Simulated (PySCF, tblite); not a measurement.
# N2Cl2, a complex of two parts: infrared bands, NMR shifts, interaction energy and core binding energies, part 2 of 3

tblite 0.8.0 and PySCF 2.14.0. Atoms count from 0, parts from 1. The steps go on from the part before.

### Step 7. X-ray photoelectron lines: SCAN, X2C

The job: settings as JSON, then the geometry in Å.

```
{"job": {"kind": "xps", "holes": 4}, "charge": 0, "multiplicity": 1, "parts": [{"atoms": "0-1", "charge": 0, "multiplicity": 1}, {"atoms": "2-3", "charge": 0, "multiplicity": 1}]}
Cl     0.989147     0.234639     0.265686
Cl    -1.016773     0.040149     0.034977
N      1.029323    -2.364217    -2.224164
N     -0.022711    -2.667965    -2.304330
```

Level: delta-SCF UKS SCAN, pcX-2 on the ionised atom, pcseg-1 elsewhere, spin-free X2C.

The log of the run:

```text
ground state, core basis on atom 0 (Cl), 106 functions
  cycle   1  E = -1032.64419577  |g| = 1.71e-01
  cycle   2  E = -1032.64709294  |g| = 7.23e-02
  cycle   3  E = -1032.64792388  |g| = 3.62e-02
  cycle   4  E = -1032.64821865  |g| = 8.30e-03
  cycle   5  E = -1032.64823053  |g| = 9.61e-04
  cycle   6  E = -1032.64823063  |g| = 1.09e-03
  cycle   7  E = -1032.64823136  |g| = 2.39e-04
  E(ground) = -1032.64315680 Eh
hole in Cl 2p of atom 0
  cycle   1  E = -1024.52070211  |g| = 1.69e+00
  cycle   2  E = -1023.15601361  |g| = 1.57e+00
  cycle   3  E = -1016.59714331  |g| = 2.34e+00
  cycle   4  E = -1024.87145931  |g| = 4.51e-01
  cycle   5  E = -1024.88827654  |g| = 4.44e-01
  cycle   6  E = -1024.95688003  |g| = 2.00e-01
  cycle   7  E = -1024.97547676  |g| = 5.96e-02
  cycle   8  E = -1024.97706144  |g| = 2.79e-02
  cycle   9  E = -1024.97749696  |g| = 9.02e-03
  cycle  10  E = -1024.97753185  |g| = 2.12e-03
  cycle  11  E = -1024.97753562  |g| = 6.25e-04
  cycle  12  E = -1024.97753589  |g| = 4.06e-04
  E(ion) = -1024.97678810 Eh   <S^2> = 0.7533   hole on atom = 1.001   binding energy = 208.613 eV
  2p3/2 = 207.967 eV   2p1/2 = 209.625 eV
ground state, core basis on atom 1 (Cl), 106 functions
  cycle   1  E = -1032.64755859  |g| = 4.87e-01
  cycle   2  E = -1032.64649677  |g| = 9.01e-02
  cycle   3  E = -1032.64257229  |g| = 1.45e-01
  cycle   4  E = -1032.64808676  |g| = 2.17e-02
  cycle   5  E = -1032.64815486  |g| = 1.44e-02
  cycle   6  E = -1032.64819860  |g| = 1.57e-03
  cycle   7  E = -1032.64819944  |g| = 2.74e-04
  E(ground) = -1032.64312631 Eh
hole in Cl 2p of atom 1
  cycle   1  E = -1024.52059675  |g| = 1.69e+00
  cycle   2  E = -1023.17452983  |g| = 1.56e+00
  cycle   3  E = -1016.60794964  |g| = 2.34e+00
  cycle   4  E = -1024.89421121  |g| = 3.83e-01
  cycle   5  E = -1024.91304806  |g| = 3.51e-01
  cycle   6  E = -1024.95941047  |g| = 1.97e-01
  cycle   7  E = -1024.97511833  |g| = 6.28e-02
  cycle   8  E = -1024.97682561  |g| = 2.64e-02
  cycle   9  E = -1024.97721211  |g| = 8.90e-03
  cycle  10  E = -1024.97724842  |g| = 2.23e-03
  cycle  11  E = -1024.97725126  |g| = 6.32e-04
  cycle  12  E = -1024.97725307  |g| = 4.10e-04
  E(ion) = -1024.97653426 Eh   <S^2> = 0.7533   hole on atom = 1.001   binding energy = 208.619 eV
  2p3/2 = 207.973 eV   2p1/2 = 209.631 eV
ground state, core basis on atom 2 (N), 95 functions
  cycle   1  E = -1032.47933163  |g| = 7.86e-02
  cycle   2  E = -1032.47862640  |g| = 6.20e-02
  cycle   3  E = -1032.47860625  |g| = 6.78e-02
  cycle   4  E = -1032.47950282  |g| = 2.23e-02
  cycle   5  E = -1032.47962796  |g| = 2.99e-03
  cycle   6  E = -1032.47963027  |g| = 5.17e-04
  cycle   7  E = -1032.47963014  |g| = 5.86e-05
  E(ground) = -1032.48491981 Eh
hole in N 1s of atom 2
  cycle   1  E = -1016.79483653  |g| = 1.82e+00
  cycle   2  E = -1011.70650510  |g| = 2.65e+00
  cycle   3  E = -1013.37269466  |g| = 1.64e+00
  cycle   4  E = -1016.93905136  |g| = 1.15e+00
  cycle   5  E = -1012.76669492  |g| = 1.78e+00
  cycle   6  E = -1013.30976989  |g| = 1.76e+00
  cycle   7  E = -1013.49403782  |g| = 1.80e+00
  cycle   8  E = -1013.44852818  |g| = 1.79e+00
  cycle   9  E = -1016.35559005  |g| = 1.06e+00
  cycle  10  E = -1016.61463773  |g| = 7.24e-01
  cycle  11  E = -1017.40655645  |g| = 2.16e-01
  cycle  12  E = -1017.40846484  |g| = 1.67e-01
  cycle  13  E = -1017.42551211  |g| = 1.25e-01
  cycle  14  E = -1016.62127364  |g| = 7.77e-01
  cycle  15  E = -1017.39788681  |g| = 2.25e-01
  cycle  16  E = -1017.44545663  |g| = 3.53e-02
  cycle  17  E = -1017.40584222  |g| = 1.91e-01
  cycle  18  E = -1017.40682613  |g| = 1.89e-01
  cycle  19  E = -1017.42147605  |g| = 1.52e-01
  cycle  20  E = -1017.43323320  |g| = 1.12e-01
  cycle  21  E = -1017.44591335  |g| = 2.42e-02
  cycle  22  E = -1017.44623165  |g| = 1.53e-02
  cycle  23  E = -1017.44644631  |g| = 3.69e-03
  cycle  24  E = -1017.44636346  |g| = 9.06e-03
  cycle  25  E = -1017.44646341  |g| = 9.33e-04
  cycle  26  E = -1017.44646562  |g| = 4.82e-04
  E(ion) = -1017.45124587 Eh   <S^2> = 1.0647   hole on atom = 1.000   binding energy = 409.087 eV
ground state, core basis on atom 3 (N), 95 functions
  cycle   1  E = -1032.47952488  |g| = 7.55e-02
  cycle   2  E = -1032.47868321  |g| = 6.95e-02
  cycle   3  E = -1032.47827816  |g| = 8.29e-02
  cycle   4  E = -1032.47963690  |g| = 1.86e-03
  cycle   5  E = -1032.47963725  |g| = 1.09e-03
  cycle   6  E = -1032.47963643  |g| = 1.50e-04
  E(ground) = -1032.48494738 Eh
hole in N 1s of atom 3
  cycle   1  E = -1016.79465546  |g| = 1.82e+00
  cycle   2  E = -1011.71321915  |g| = 2.65e+00
  cycle   3  E = -1013.47364724  |g| = 1.61e+00
  cycle   4  E = -1016.96648934  |g| = 1.12e+00
  cycle   5  E = -1012.83742844  |g| = 1.75e+00
  cycle   6  E = -1014.59569836  |g| = 1.63e+00
  cycle   7  E = -1016.23192830  |g| = 1.11e+00
  cycle   8  E = -1016.52680315  |g| = 8.03e-01
  cycle   9  E = -1017.36587425  |g| = 3.13e-01
  cycle  10  E = -1017.41118654  |g| = 1.64e-01
  cycle  11  E = -1017.43487972  |g| = 9.99e-02
  cycle  12  E = -1016.71317499  |g| = 7.45e-01
  cycle  13  E = -1016.74219866  |g| = 7.38e-01
  cycle  14  E = -1016.66308857  |g| = 7.54e-01
  cycle  15  E = -1017.38560284  |g| = 2.57e-01
  cycle  16  E = -1017.43866818  |g| = 8.59e-02
  cycle  17  E = -1017.44323827  |g| = 5.43e-02
  cycle  18  E = -1017.44607208  |g| = 1.12e-02
  cycle  19  E = -1017.44609697  |g| = 9.86e-03
  cycle  20  E = -1017.44617627  |g| = 6.34e-03
  cycle  21  E = -1017.44620745  |g| = 3.71e-03
  cycle  22  E = -1017.44622157  |g| = 1.29e-03
  cycle  23  E = -1017.44622387  |g| = 9.77e-04
  cycle  24  E = -1017.44622326  |g| = 3.75e-04
  E(ion) = -1017.45112459 Eh   <S^2> = 1.0647   hole on atom = 1.000   binding energy = 409.091 eV

== part 1 alone, relaxed ==
ground state, core basis on atom 0 (Cl), 78 functions
  cycle   1  E = -923.13721999  |g| = 1.59e-01
  cycle   2  E = -923.13949966  |g| = 6.77e-02
  cycle   3  E = -923.14020324  |g| = 3.40e-02
  cycle   4  E = -923.14046476  |g| = 7.92e-03
  cycle   5  E = -923.14047369  |g| = 9.92e-04
  cycle   6  E = -923.14047239  |g| = 1.00e-03
  cycle   7  E = -923.14047191  |g| = 5.59e-05
  E(ground) = -923.12847667 Eh
hole in Cl 2p of atom 0
  cycle   1  E = -915.01394282  |g| = 1.70e+00
  cycle   2  E = -914.89645143  |g| = 1.35e+00
  cycle   3  E = -915.33004929  |g| = 4.63e-01
  cycle   4  E = -915.45555127  |g| = 1.57e-01
  cycle   5  E = -915.47032589  |g| = 3.97e-02
  cycle   6  E = -915.47094717  |g| = 1.42e-02
  cycle   7  E = -915.47102612  |g| = 1.38e-03
  cycle   8  E = -915.47102743  |g| = 4.99e-04
  E(ion) = -915.46244757 Eh   <S^2> = 0.7532   hole on atom = 1.001   binding energy = 208.603 eV
  2p3/2 = 207.953 eV   2p1/2 = 209.611 eV
ground state, core basis on atom 1 (Cl), 78 functions
  cycle   1  E = -923.13983932  |g| = 4.87e-01
  cycle   2  E = -923.13882384  |g| = 8.86e-02
  cycle   3  E = -923.13517303  |g| = 1.40e-01
  cycle   4  E = -923.14041891  |g| = 1.33e-02
  cycle   5  E = -923.14046885  |g| = 2.66e-03
  cycle   6  E = -923.14047253  |g| = 3.93e-04
  E(ground) = -923.12847772 Eh
hole in Cl 2p of atom 1
  cycle   1  E = -915.01413059  |g| = 1.70e+00
  cycle   2  E = -914.89689429  |g| = 1.35e+00
  cycle   3  E = -915.33007209  |g| = 4.63e-01
  cycle   4  E = -915.45556829  |g| = 1.57e-01
  cycle   5  E = -915.47032623  |g| = 3.97e-02
  cycle   6  E = -915.47094854  |g| = 1.42e-02
  cycle   7  E = -915.47102685  |g| = 1.38e-03
  cycle   8  E = -915.47102854  |g| = 4.99e-04
  E(ion) = -915.46244757 Eh   <S^2> = 0.7532   hole on atom = 1.001   binding energy = 208.603 eV
  2p3/2 = 207.952 eV   2p1/2 = 209.611 eV

== part 2 alone, relaxed ==
ground state, core basis on atom 0 (N), 59 functions
  cycle   1  E = -109.54728281  |g| = 8.03e-02
  cycle   2  E = -109.54806132  |g| = 1.43e-02
  cycle   3  E = -109.54785919  |g| = 3.50e-02
  cycle   4  E = -109.54809835  |g| = 3.02e-03
  cycle   5  E = -109.54810013  |g| = 1.74e-04
  E(ground) = -109.55048773 Eh
hole in N 1s of atom 0
  cycle   1  E = -93.86185059  |g| = 1.82e+00
  cycle   2  E = -92.77643307  |g| = 2.25e+00
  cycle   3  E = -93.79643442  |g| = 1.37e+00
  cycle   4  E = -94.47847015  |g| = 1.35e-01
  cycle   5  E = -94.48517890  |g| = 3.84e-02
  cycle   6  E = -94.48613327  |g| = 1.05e-02
  cycle   7  E = -94.48639113  |g| = 6.10e-03
  cycle   8  E = -94.48651887  |g| = 1.93e-03
  cycle   9  E = -94.48652659  |g| = 4.19e-04
  E(ion) = -94.48818602 Eh   <S^2> = 0.8276   hole on atom = 1.000   binding energy = 409.866 eV
ground state, core basis on atom 1 (N), 59 functions
  cycle   1  E = -109.54798760  |g| = 7.54e-02
  cycle   2  E = -109.54717687  |g| = 6.84e-02
  cycle   3  E = -109.54674283  |g| = 8.30e-02
  cycle   4  E = -109.54809943  |g| = 1.30e-03
  cycle   5  E = -109.54810006  |g| = 2.30e-04
  E(ground) = -109.55048913 Eh
hole in N 1s of atom 1
  cycle   1  E = -93.86181614  |g| = 1.82e+00
  cycle   2  E = -92.77657099  |g| = 2.25e+00
  cycle   3  E = -93.79628865  |g| = 1.37e+00
  cycle   4  E = -94.47847211  |g| = 1.35e-01
  cycle   5  E = -94.48517925  |g| = 3.84e-02
  cycle   6  E = -94.48613367  |g| = 1.05e-02
  cycle   7  E = -94.48639154  |g| = 6.10e-03
  cycle   8  E = -94.48651920  |g| = 1.93e-03
  cycle   9  E = -94.48652691  |g| = 4.19e-04
  E(ion) = -94.48818601 Eh   <S^2> = 0.8276   hole on atom = 1.000   binding energy = 409.866 eV
```

Wall time 10 s (1 thread of Intel Xeon Platinum 8559C, shared host); peak memory 0.33 GiB.

The holes in one table. −ε is the ground-state orbital energy:

| hole | stands for | environment | ΔSCF (eV; 2p as the shell's mean) | −ε (eV) | ⟨S²⟩ |
| --- | --- | --- | --- | --- | --- |
| Cl2p on Cl0 | Cl0 | chlorine bonded to Cl | 208.52 | 195.0 | 0.753 |
| Cl2p on Cl1 | Cl1 | chlorine bonded to Cl | 208.53 | 195.0 | 0.753 |
| N1s on N2 | N2 | nitrogen bonded to N | 409.09 (doubtful) | 388.6 | 1.065 |
| N1s on N3 | N3 | nitrogen bonded to N | 409.09 (doubtful) | 388.6 | 1.065 |

Doubtful: the ion did not converge, its hole moved, or its ⟨S²⟩ is well above 0.75.

With the spin-orbit splitting: Cl0 2p3/2 207.97, 2p1/2 209.62 eV; Cl1 2p3/2 207.97, 2p1/2 209.63 eV. The table gives each 2p level as the mean over the whole 2p shell (two parts 2p3/2, one part 2p1/2), which differs a little from the single hole in the log.

What binding changes (parts relaxed alone, same level, their own basis):

| hole | alone (eV) | in the cluster | change (eV) |
| --- | --- | --- | --- |
| Cl2p on Cl0 | 208.51 | 208.52 | +0.01 |
| Cl2p on Cl1 | 208.51 | 208.53 | +0.02 |

### Step 8. Infrared spectrum: PBE0-D3(BJ)/def2-SVPD

The job: settings as JSON, then the geometry in Å.

```
{"job": {"kind": "irdft", "xc": "PBE0", "basis": "def2-SVPD", "disp": "d3bj", "grid": 2}, "charge": 0, "multiplicity": 1, "parts": [{"atoms": "0-1", "charge": 0, "multiplicity": 1}, {"atoms": "2-3", "charge": 0, "multiplicity": 1}]}
Cl     0.989147     0.234639     0.265686
Cl    -1.016773     0.040149     0.034977
N      1.029323    -2.364217    -2.224164
N     -0.022711    -2.667965    -2.304330
```

Level: PBE0-D3(BJ)/def2-SVPD harmonic vibrations by differences of gradients, gas phase.

The log of the run:

```text
coarse grid: 5376 points
cycle   1  E = -1028.9949728450  dE =  2.225e-01  |g| = 1.539e-01  |ddm| = 2.379e+00
cycle   2  E = -1028.9984548831  dE = -3.482e-03  |g| = 1.020e-01  |ddm| = 2.373e-01
cycle   3  E = -1029.0011303372  dE = -2.675e-03  |g| = 1.653e-02  |ddm| = 1.095e-01
cycle   4  E = -1029.0012007068  dE = -7.037e-05  |g| = 5.032e-03  |ddm| = 1.934e-02
cycle   5  E = -1029.0012056973  dE = -4.990e-06  |g| = 2.520e-03  |ddm| = 5.130e-03
final grid: 45480 points
cycle   6  E = -1029.0977082512  dE = -2.670e-07  |g| = 6.551e-03  |ddm| = 1.167e-02
cycle   7  E = -1029.0976722848  dE =  3.597e-05  |g| = 1.509e-02  |ddm| = 1.355e-02
cycle   8  E = -1029.0977168268  dE = -4.454e-05  |g| = 9.293e-04  |ddm| = 9.317e-03
cycle   9  E = -1029.0977170204  dE = -1.936e-07  |g| = 1.193e-04  |ddm| = 9.579e-04
cycle  10  E = -1029.0977170244  dE = -4.060e-09  |g| = 2.451e-05  |ddm| = 1.517e-04
cycle  11  E = -1029.0977170246  dE = -1.573e-10  |g| = 8.588e-06  |ddm| = 3.466e-05
converged SCF energy = -1029.0977170246

mode    cm-1     km/mol
  1      14.5      0.00
  2      30.1      0.01
  3      38.5      0.02
  4      51.9      0.07
  5     526.8      0.00
  6    2519.2      0.00
```

Run time: 62 s. Hardware: 1 thread of Intel Xeon Platinum 8559C, shared host; peak memory 0.41 GiB.

The strongest bands and the atoms that carry them:

| cm⁻¹ | km/mol | atoms |
| --- | --- | --- |
| 52 | 0.1 | N2 79 %, Cl0 13 % |

Strongest bands of the parts alone (cm⁻¹, km/mol): part 1: 526 (0); part 2: 2525 (0).

On forming the cluster at 298.15 K and 1 atm (harmonic, kcal/mol): zero-point energy +0.19, all enthalpy terms beyond the electronic energy +0.59, −TΔS +4.56.

### Step 9. Counterpoise and decomposition: PW6B95-D3(BJ)/def2-TZVPD

The job: settings as JSON, then the geometry in Å.

```
{"job": {"kind": "inter", "xc": "PW6B95", "basis": "def2-TZVPD", "disp": "d3bj"}, "charge": 0, "multiplicity": 1, "parts": [{"atoms": "0-1", "charge": 0, "multiplicity": 1}, {"atoms": "2-3", "charge": 0, "multiplicity": 1}]}
Cl     0.989147     0.234639     0.265686
Cl    -1.016773     0.040149     0.034977
N      1.029323    -2.364217    -2.224164
N     -0.022711    -2.667965    -2.304330
```

Level: PW6B95-D3(BJ)/def2-TZVPD interaction energy, counterpoise and uncorrected, gas phase.

The log of the run:

```text
part 1, own basis, geometry of the cluster
coarse grid: 12632 points
cycle   1  E = -921.0974643489  dE =  1.011e-01  |g| = 1.556e-01  |ddm| = 1.185e+00
cycle   2  E = -921.1002217466  dE = -2.757e-03  |g| = 8.773e-02  |ddm| = 1.415e-01
cycle   3  E = -921.1016959227  dE = -1.474e-03  |g| = 3.130e-02  |ddm| = 6.959e-02
cycle   4  E = -921.1019291610  dE = -2.332e-04  |g| = 2.210e-03  |ddm| = 2.007e-02
cycle   5  E = -921.1019300022  dE = -8.412e-07  |g| = 5.398e-04  |ddm| = 2.610e-03
final grid: 23496 points
cycle   6  E = -921.1018925132  dE = -7.670e-08  |g| = 5.075e-04  |ddm| = 1.376e-03
cycle   7  E = -921.1018925304  dE = -1.714e-08  |g| = 3.148e-04  |ddm| = 6.539e-04
cycle   8  E = -921.1018925429  dE = -1.257e-08  |g| = 3.502e-05  |ddm| = 2.644e-04
cycle   9  E = -921.1018925432  dE = -2.890e-10  |g| = 1.147e-06  |ddm| = 2.154e-05
converged SCF energy = -921.1018925432

part 2, own basis, geometry of the cluster
coarse grid: 10240 points
cycle   1  E = -109.7020116368  dE =  1.271e-01  |g| = 9.991e-02  |ddm| = 1.277e+00
cycle   2  E = -109.7035764139  dE = -1.565e-03  |g| = 4.424e-02  |ddm| = 1.007e-01
cycle   3  E = -109.7039455327  dE = -3.691e-04  |g| = 9.789e-03  |ddm| = 3.438e-02
cycle   4  E = -109.7039647997  dE = -1.927e-05  |g| = 7.047e-04  |ddm| = 5.906e-03
cycle   5  E = -109.7039648854  dE = -8.567e-08  |g| = 8.856e-05  |ddm| = 6.983e-04
final grid: 21984 points
cycle   6  E = -109.7039874138  dE = -8.568e-09  |g| = 8.614e-05  |ddm| = 1.676e-03
cycle   7  E = -109.7039874146  dE = -8.050e-10  |g| = 5.468e-05  |ddm| = 9.165e-05
cycle   8  E = -109.7039874152  dE = -6.023e-10  |g| = 2.029e-06  |ddm| = 3.516e-05
converged SCF energy = -109.7039874152

part 1, own basis, relaxed alone
coarse grid: 12632 points
cycle   1  E = -921.0974256710  dE =  1.003e-01  |g| = 1.556e-01  |ddm| = 1.184e+00
cycle   2  E = -921.1001836540  dE = -2.758e-03  |g| = 8.765e-02  |ddm| = 1.414e-01
cycle   3  E = -921.1016548563  dE = -1.471e-03  |g| = 3.132e-02  |ddm| = 6.955e-02
cycle   4  E = -921.1018883947  dE = -2.335e-04  |g| = 2.203e-03  |ddm| = 2.007e-02
cycle   5  E = -921.1018892305  dE = -8.358e-07  |g| = 5.405e-04  |ddm| = 2.604e-03
final grid: 23496 points
cycle   6  E = -921.1018667379  dE = -6.594e-08  |g| = 4.733e-04  |ddm| = 1.245e-03
cycle   7  E = -921.1018667529  dE = -1.499e-08  |g| = 2.810e-04  |ddm| = 5.864e-04
cycle   8  E = -921.1018667623  dE = -9.396e-09  |g| = 2.422e-05  |ddm| = 2.346e-04
cycle   9  E = -921.1018667624  dE = -1.321e-10  |g| = 2.250e-06  |ddm| = 1.615e-05
converged SCF energy = -921.1018667624

part 2, own basis, relaxed alone
coarse grid: 10240 points
cycle   1  E = -109.7020572034  dE =  1.282e-01  |g| = 9.965e-02  |ddm| = 1.277e+00
cycle   2  E = -109.7036150455  dE = -1.558e-03  |g| = 4.390e-02  |ddm| = 1.004e-01
cycle   3  E = -109.7039780826  dE = -3.630e-04  |g| = 9.830e-03  |ddm| = 3.421e-02
cycle   4  E = -109.7039975039  dE = -1.942e-05  |g| = 7.033e-04  |ddm| = 5.921e-03
cycle   5  E = -109.7039975893  dE = -8.538e-08  |g| = 8.868e-05  |ddm| = 6.981e-04
final grid: 21984 points
cycle   6  E = -109.7040160876  dE = -8.217e-09  |g| = 8.595e-05  |ddm| = 1.617e-03
cycle   7  E = -109.7040160884  dE = -8.036e-10  |g| = 5.456e-05  |ddm| = 9.131e-05
cycle   8  E = -109.7040160890  dE = -5.988e-10  |g| = 2.051e-06  |ddm| = 3.509e-05
converged SCF energy = -109.7040160890

cluster
final grid: 45480 points
cycle   1  E = -1030.8063847437  dE = -3.030e-04  |g| = 4.268e-03  |ddm| = 1.144e-01
cycle   2  E = -1030.8063876606  dE = -2.917e-06  |g| = 4.025e-03  |ddm| = 8.025e-03
cycle   3  E = -1030.8063906913  dE = -3.031e-06  |g| = 1.813e-03  |ddm| = 2.787e-03
cycle   4  E = -1030.8063912880  dE = -5.967e-07  |g| = 4.781e-04  |ddm| = 9.749e-04
cycle   5  E = -1030.8063913284  dE = -4.037e-08  |g| = 1.863e-04  |ddm| = 3.334e-04
cycle   6  E = -1030.8063913363  dE = -7.930e-09  |g| = 4.126e-05  |ddm| = 1.615e-04
cycle   7  E = -1030.8063913367  dE = -4.416e-10  |g| = 6.984e-06  |ddm| = 3.584e-05
converged SCF energy = -1030.8063913367

part 1 in the basis of the cluster
final grid: 45480 points
cycle   1  E = -921.1019574361  dE = -6.739e-05  |g| = 4.731e-04  |ddm| = 9.967e-02
cycle   2  E = -921.1019575381  dE = -1.021e-07  |g| = 7.338e-05  |ddm| = 2.580e-03
cycle   3  E = -921.1019575385  dE = -4.087e-10  |g| = 9.378e-05  |ddm| = 2.278e-04
cycle   4  E = -921.1019575397  dE = -1.164e-09  |g| = 3.548e-05  |ddm| = 4.185e-05
cycle   5  E = -921.1019575397  dE = -2.160e-11  |g| = 1.212e-05  |ddm| = 9.574e-06
converged SCF energy = -921.1019575397

part 2 in the basis of the cluster
final grid: 45480 points
cycle   1  E = -109.7040206909  dE = -3.335e-05  |g| = 4.977e-04  |ddm| = 4.793e-02
cycle   2  E = -109.7040208623  dE = -1.714e-07  |g| = 1.275e-04  |ddm| = 1.720e-03
cycle   3  E = -109.7040208659  dE = -3.575e-09  |g| = 6.658e-05  |ddm| = 1.352e-04
cycle   4  E = -109.7040208668  dE = -9.130e-10  |g| = 3.663e-06  |ddm| = 4.979e-05
converged SCF energy = -109.7040208668

Interaction energy (kcal/mol)
  counterpoise       -0.754
  uncorrected        -0.818
  dispersion part    -0.495
  deformation         0.002
  binding            -0.752

Decomposition of the uncorrected value (kcal/mol)
  electrostatic      -0.325
  Pauli               0.197
  orbital            -0.194
  dispersion         -0.495

Charge of each part in the cluster: 0.001 -0.001
```

Run time: 12 s. Hardware: 1 thread of Intel Xeon Platinum 8559C, shared host; peak memory 0.53 GiB.

In short: -0.75 kcal/mol with counterpoise, basis-set superposition error 0.06.

(Continued in part 3 of 3.)
